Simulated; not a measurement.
in.yaml

```yaml
crystal:
  periodic: [false, false, false]
  atoms:
    - {symbol: Ge, position_ang: [0.027108, -0.050729, 0.285576]}
    - {symbol: N, position_ang: [-0.137766, 0.207393, -1.397312]}
    - {symbol: H, position_ang: [-0.061146, 1.361401, 0.949904]}
    - {symbol: H, position_ang: [0.021963, -0.587513, -2.113155]}
basis:
  gaussian: {orbitals: STO-3G}
correlation: {method: fic_mrcisd_q, electrons: all, active_space: {window: {electrons: 3, orbitals: 3}}}
magnetization: {spin_polarized: true, initial_magnetization: 1}
```

```sh
$ dft run in.yaml --threads 1 --pin off --events-out ev --progress --plain --max-ram 2393MiB
```

(1) One thing in this input was set wrong on purpose, beside settings that are merely unusual. What is the gravest fault, and what does the program do?

Results:

(1) Active space on unrestricted orbitals. How the run ends: refused.
```
Error: invalid value for `correlation.active_space`: it starts from restricted Hartree–Fock orbitals; set hamiltonian.xc: hf without magnetization.spin_polarized
```

Run time: the run behind this (4 atoms in its input) lasted 0.03 s of wall time on one thread of Intel Xeon 6975P-C. The host was shared with other jobs. The program was a development build.
